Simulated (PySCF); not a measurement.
Gas-phase reaction: 4 BHCl2 + C4H6 (butadiene) + C4H10 (n-butane) ⇌ 4 BH3 + 4 t-C2H2Cl2

Method: PySCF energies (xtb for GFN2) plus ideal-gas RRHO corrections (1 bar). S°(298 K) at PBE0/def2-TZVP differs from the NASA 1993 table for C4H10 (n-butane) (-9 J/mol/K); whether the harmonic model or the table's entry is off was not settled. † marks an energy on the PBE0/def2-TZVP geometry and frequencies; other levels use their own. MP2 and CCSD(T) freeze the core. 6-31G* has spherical d functions here. All species are closed-shell singlets. B3LYP is the form with VWN-RPA correlation. MP2 isn't extrapolated to the basis-set limit; its ΔH°(298 K) is 1587.0 kJ in def2-SVP and 1465.5 kJ in def2-TZVPP. CCSD(T) isn't extrapolated to the basis-set limit. The harmonic model lacks anharmonicity and excited electronic states, which grow with temperature; levels with a mode under 35 cm⁻¹ are left out. Internal rotation in C4H6 (butadiene), C4H10 (n-butane) is treated as a harmonic vibration of one conformer, which makes the entropy rough.

| level | ΔE electronic, kJ | ΔH°(298 K), kJ | ΔS°(298 K), J/K | ΔG°(600 K), kJ |
|---|---|---|---|---|
| B3LYP/6-31G* | 1489 | 1412 | 267 | 1248 |
| B3LYP/def2-TZVP† | 1460 | 1383 | 264 | 1221 |
| CCSD(T)/def2-SVP† | 1627 | 1550 | 264 | 1388 |
| GFN2-xTB | 1044 | 967 | 265 | 804 |
| MP2/def2-SVP† | 1663 | 1587 | 264 | 1425 |
| PBE0/def2-SVP† | 1650 | 1573 | 264 | 1411 |
| r2SCAN/def2-TZVP† | 1536 | 1459 | 264 | 1298 |
| ωB97M-V/def2-TZVP† | 1512 | 1435 | 264 | 1273 |
ΔH° is lowest at GFN2-xTB and highest at MP2/def2-SVP†. No reference value is set beside these.
